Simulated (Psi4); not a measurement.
# doublet C3H6O+: levels of theory compared

Wanted: a comparison of 3 runs (UBLYP/cc-pVDZ, UPBE/cc-pVDZ, USVWN5/cc-pVDZ) of doublet C3H6O+. 

The results are computed with Psi4 1.11.

2 further runs of the same task are left out: 2 set aside as unsound or not needed.

## Step 1: Starting point

C3H6O+: 10 atoms, total charge +1, spin state doublet. As SMILES of the parent species, `C=CCO`. The coordinates come from a PBE0-D4/def2-TZVP relaxation. That shape belongs to the parent species and isn't relaxed for this state.

Bond lengths: C1–C2 1.326 Å, C2–C3 1.492 Å, C3–O4 1.415 Å, C1–H5 1.086 Å, C1–H6 1.084 Å, C2–H7 1.088 Å, C3–H8 1.099 Å, C3–H9 1.094 Å, O4–H10 0.961 Å. Some angles: C1–C2–C3 124.1°, C2–C3–O4 112.1°, C1–C2–H7 120.2°, C3–C2–H7 115.7°, C2–C1–H5 121.2°, C2–C1–H6 121.9°, C2–C3–H8 109.9°, C2–C3–H9 110.3°, O4–C3–H8 111.5°, O4–C3–H9 105.3°.

## Step 2: The energy at UBLYP/cc-pVDZ (run 1)

job.py

```python
import psi4

psi4.set_memory('2200 MB')
psi4.set_num_threads(1)
psi4.core.set_output_file('psi4.out', False)

molecule = psi4.geometry("""
1 2
C
C 1 1.325638
C 2 1.492104 1 124.08051
O 3 1.415285 2 112.14133 1 122.83752
H 1 1.086174 2 121.1993 3 0.82556
H 1 1.083904 5 116.93572 2 -179.43807
H 2 1.088034 1 120.22077 6 -1.07035
H 3 1.098678 4 111.50331 2 123.70064
H 3 1.093997 8 107.4994 4 -114.98059
H 4 0.961193 3 107.66549 9 -175.65266
symmetry c1
no_reorient
no_com
""")

psi4.set_options({
    'reference': 'uks',
    'puream': True,
    'e_convergence': 1e-09,
    'd_convergence': 1e-08,
    'scf_type': 'pk',
    'dft_radial_points': 99,
    'dft_spherical_points': 590,
    'maxiter': 100,
})

result, w = psi4.energy('blyp/cc-pVDZ', return_wfn=True)
psi4.oeprop(w, 'WIBERG_LOWDIN_INDICES', 'DIPOLE', 'QUADRUPOLE', title='BLYP')
print(f'blyp/cc-pVDZ energy: {result:.10f} Eh')
```

On the command line:

```sh
python job.py
```

psi4.out:

```text
[...]
  Running in c1 symmetry.
[...]
  Nuclear repulsion =  117.210426293818273
[...]
  Multiplicity = 2
[...]
  Nalpha       = 16
  Nbeta        = 15
[...]
    Number of basis functions: 86
[...]
   @UKS iter   1:  -192.35592691446885    1.46947e-01   8.50205e-03 DIIS/ADIIS
[...]
   @UKS iter  17:  -192.69665276037787   -1.16529e-12   4.46248e-09 DIIS
[...]
   @S^2 Observed:                7.524907444E-01
[...]
    Orbital Energies [Eh]
    ---------------------
    Alpha Occupied:
       1A    -19.095239     2A    -10.218303     3A    -10.197274
       4A    -10.191378     5A     -1.216341     6A     -0.972300
       7A     -0.863549     8A     -0.755836     9A     -0.717461
      10A     -0.648664    11A     -0.645142    12A     -0.627799
      13A     -0.566917    14A     -0.537456    15A     -0.513353
      16A     -0.497839
    Alpha Virtual:
      17A     -0.283628    18A     -0.168876    19A     -0.136295
      20A     -0.132271    21A     -0.104254    22A     -0.081119
      23A     -0.070630    24A     -0.067853    25A      0.014255
[...]
  @UKS Final Energy:  -192.69665276037787
   => Energetics <=
    Nuclear Repulsion Energy =            117.2104262938182728
    One-Electron Energy =                -484.7156592937940900
    Two-Electron Energy =                 201.5090280488611256
    DFT Exchange-Correlation Energy =     -26.7004478092631778
    Empirical Dispersion Energy =           0.0000000000000000
    VV10 Nonlocal Energy =                  0.0000000000000000
    Total Energy =                       -192.6966527603778729
[...]
 Multipole Moments:
 ------------------------------------------------------------------------------------
     Multipole            Electronic (a.u.)      Nuclear  (a.u.)        Total (a.u.)
 ------------------------------------------------------------------------------------
 L = 1.  Multiply by 2.5417464519 to convert [e a0] to [Debye]
 Dipole X            :          0.9418415           -0.8684844            0.0733571
 Dipole Y            :         -0.2305934            0.3578813            0.1272879
 Dipole Z            :          1.5492672           -2.4099705           -0.8607033
 Magnitude           :                                                    0.8731515
 L = 2.  Multiply by 1.3450342976 to convert [e a0^2] to [Debye ang]
 Quadrupole XX       :        -53.0981043           39.6924035          -13.4057008
 Quadrupole XY       :         19.9230311          -20.6695305           -0.7464994
[...]
```

On the terminal:

```text
blyp/cc-pVDZ energy: -192.6966527604 Eh
```

Wall time 70 s (1 thread of Intel Xeon Platinum 8259CL at 2.50GHz (Skylake/Cascade Lake), shared host); peak memory 1 GiB.

## Step 3: Energy and forces at UPBE/cc-pVDZ (run 2)

run.py

```python
import psi4

psi4.set_memory(2200000000)
psi4.set_num_threads(1)
psi4.core.set_output_file('output.dat', False)

mol = psi4.geometry("""
1 2
C
C 1 1.325638
C 2 1.492104 1 124.08051
O 3 1.415285 2 112.14133 1 122.83752
H 1 1.086174 2 121.1993 3 0.82556
H 1 1.083904 5 116.93572 2 -179.43807
H 2 1.088034 1 120.22077 6 -1.07035
H 3 1.098678 4 111.50331 2 123.70064
H 3 1.093997 8 107.4994 4 -114.98059
H 4 0.961193 3 107.66549 9 -175.65266
symmetry c1
""")

psi4.set_options({
    'basis': 'cc-pVDZ',
    'reference': 'uks',
    'puream': True,
    'e_convergence': 1e-09,
    'd_convergence': 1e-08,
    'scf_type': 'pk',
    'dft_radial_points': 99,
    'dft_spherical_points': 590,
    'maxiter': 100,
})

e, wfn = psi4.gradient("pbe", molecule=mol, return_wfn=True)
print('gradient / Eh bohr^-1')
print(e.np.round(6))
print(f'energy = {wfn.energy():.10f} Eh')
```

On the command line:

```sh
python run.py
```

output.dat (excerpt; [...] marks lines left out):

```text
[...]
  Running in c1 symmetry.
[...]
  Nuclear repulsion =  117.210426293818273
[...]
  Multiplicity = 2
[...]
  Nalpha       = 16
  Nbeta        = 15
[...]
    Number of basis functions: 86
[...]
   @UKS iter   1:  -192.21571041883249    1.46853e-01   8.17689e-03 ADIIS/DIIS
[...]
   @UKS iter  16:  -192.53034099014877   -3.26850e-12   6.62805e-09 DIIS
[...]
   @S^2 Observed:                7.526327330E-01
[...]
  @UKS Final Energy:  -192.53034099014877
   => Energetics <=
    Nuclear Repulsion Energy =            117.2104262938182728
    One-Electron Energy =                -484.6970129369572078
    Two-Electron Energy =                 201.4762919349656158
    DFT Exchange-Correlation Energy =     -26.5200462819754605
    Empirical Dispersion Energy =           0.0000000000000000
    VV10 Nonlocal Energy =                  0.0000000000000000
    Total Energy =                       -192.5303409901487726
[...]
 Multipole Moments:
 ------------------------------------------------------------------------------------
     Multipole            Electronic (a.u.)      Nuclear  (a.u.)        Total (a.u.)
 ------------------------------------------------------------------------------------
 L = 1.  Multiply by 2.5417464519 to convert [e a0] to [Debye]
 Dipole X            :          0.9442901           -0.8684844            0.0758057
 Dipole Y            :         -0.2459959            0.3578813            0.1118854
 Dipole Z            :          1.5624016           -2.4099705           -0.8475689
 Magnitude           :                                                    0.8582761
[...]
  -Total Gradient:
     Atom            X                  Y                   Z
    ------   -----------------  -----------------  -----------------
       1        0.000972681594     0.001971626192     0.050212410419
       2       -0.006934135407     0.003039167818    -0.053632290351
       3        0.004663292216    -0.007555111551    -0.006773299469
       4        0.022255322129    -0.000628932295    -0.006553922719
       5       -0.003427088945     0.009522118446     0.007868444580
       6        0.005084587908    -0.011024550285     0.006237302446
       7       -0.007057527083    -0.009426675326    -0.007781807746
       8       -0.001923174086     0.014354663287     0.004925887292
       9        0.011662135140     0.004143601457    -0.006301878447
      10       -0.025292830896    -0.004397873499     0.011802673355
[...]
```

Standard output:

```text
gradient / Eh bohr^-1
[[ 0.000973  0.001972  0.050212]
 [-0.006934  0.003039 -0.053632]
 [ 0.004663 -0.007555 -0.006773]
 [ 0.022255 -0.000629 -0.006554]
 [-0.003427  0.009522  0.007868]
 [ 0.005085 -0.011025  0.006237]
 [-0.007058 -0.009427 -0.007782]
 [-0.001923  0.014355  0.004926]
 [ 0.011662  0.004144 -0.006302]
 [-0.025293 -0.004398  0.011803]]
energy = -192.5303409901 Eh
```

Run time: 83 s. Hardware: 1 thread of Intel Xeon Platinum 8259CL at 2.50GHz (Skylake/Cascade Lake), shared host; peak memory 1 GiB.

## Step 4: A single-point energy at USVWN5/cc-pVDZ (run 3)

job.inp

```
memory 2.2 GB

molecule m {
  1 2
  C
  C 1 r2
  C 2 r3 1 a3
  O 3 r4 2 a4 1 d4
  H 1 r5 2 a5 3 d5
  H 1 r6 5 a6 2 d6
  H 2 r7 1 a7 6 d7
  H 3 r8 4 a8 2 d8
  H 3 r9 8 a9 4 d9
  H 4 r10 3 a10 9 d10

  r2 = 1.325638
  r3 = 1.492104
  a3 = 124.08051
  r4 = 1.415285
  a4 = 112.14133
  d4 = 122.83752
  r5 = 1.086174
  a5 = 121.1993
  d5 = 0.82556
  r6 = 1.083904
  a6 = 116.93572
  d6 = -179.43807
  r7 = 1.088034
  a7 = 120.22077
  d7 = -1.07035
  r8 = 1.098678
  a8 = 111.50331
  d8 = 123.70064
  r9 = 1.093997
  a9 = 107.4994
  d9 = -114.98059
  r10 = 0.961193
  a10 = 107.66549
  d10 = -175.65266
  symmetry c1
}

set basis cc-pVDZ
set reference uks
set puream true
set e_convergence 1e-09
set d_convergence 1e-08
set scf_type pk
set dft_radial_points 99
set dft_spherical_points 590
set maxiter 100

result, w = energy('scf', dft_functional={"name": "SVWN5", "x_functionals": {"LDA_X": {}}, "c_functionals": {"LDA_C_VWN": {}}}, return_wfn=True)
oeprop(w, 'QUADRUPOLE', 'MULLIKEN_CHARGES', 'MAYER_INDICES')
```

On the command line:

```sh
psi4 job.inp job.out -n 1
```

job.out (excerpt; [...] marks lines left out):

```text
[...]
  Running in c1 symmetry.
[...]
  Nuclear repulsion =  117.210426293818273
[...]
  Multiplicity = 2
[...]
  Nalpha       = 16
  Nbeta        = 15
[...]
    Number of basis functions: 86
[...]
   @UKS iter   1:  -190.75785500155928    2.43522e-01   8.68783e-03 DIIS/ADIIS
[...]
   @UKS iter  15:  -191.10924586682401   -1.41256e-11   7.40039e-09 DIIS
[...]
   @S^2 Observed:                7.513592073E-01
[...]
  @UKS Final Energy:  -191.10924586682401
   => Energetics <=
    Nuclear Repulsion Energy =            117.2104262938182728
    One-Electron Energy =                -484.6696783107412330
    Two-Electron Energy =                 201.4083710089224155
    DFT Exchange-Correlation Energy =     -25.0583648588234773
    Empirical Dispersion Energy =           0.0000000000000000
    VV10 Nonlocal Energy =                  0.0000000000000000
    Total Energy =                       -191.1092458668240113
[...]
 Multipole Moments:
 ------------------------------------------------------------------------------------
     Multipole            Electronic (a.u.)      Nuclear  (a.u.)        Total (a.u.)
 ------------------------------------------------------------------------------------
 L = 1.  Multiply by 2.5417464519 to convert [e a0] to [Debye]
 Dipole X            :          0.9393758           -0.8684844            0.0708914
 Dipole Y            :         -0.2724632            0.3578813            0.0854181
 Dipole Z            :          1.5699806           -2.4099705           -0.8399899
 Magnitude           :                                                    0.8472926
 L = 2.  Multiply by 1.3450342976 to convert [e a0^2] to [Debye ang]
 Quadrupole XX       :        -53.1113965           39.6924035          -13.4189930
 Quadrupole XY       :         19.9727982          -20.6695305           -0.6967324
[...]
  Mulliken Charges: (a.u.)
   Center  Symbol    Alpha    Beta     Spin     Total
[...]
```

Wall time 35 s (1 thread of Intel Xeon Platinum 8259CL at 2.50GHz (Skylake/Cascade Lake), shared host); peak memory 0.69 GiB.

## Step 5: Overview of the runs

| run | level | task | energy (Eh) | HOMO energy (eV) | LUMO energy (eV) | ⟨S²⟩ | wall time |
| --- | --- | --- | --- | --- | --- | --- | --- |
| 1 | UBLYP/cc-pVDZ | energy | -192.696653 | -13.26 | -12.67 | 0.752 | 70 s |
| 2 | UPBE/cc-pVDZ | gradient | -192.530341 | -13.41 | -12.82 | 0.753 | 83 s |
| 3 | USVWN5/cc-pVDZ | energy | -191.109246 | -13.62 | -13.07 | 0.751 | 35 s |

## Step 6: Outcome

| quantity | value |
| --- | --- |
| run 3: total energy | -191.10925 Eh |
| run 3: HOMO energy (highest over α and β) | -13.62 eV |
| run 3: LUMO energy (lowest over α and β) | -13.07 eV |
| run 3: ⟨S²⟩ | 0.751 |

Totals of different functionals can't be ranked against each other. All runs together took 3.1 min, the longest 83 s.
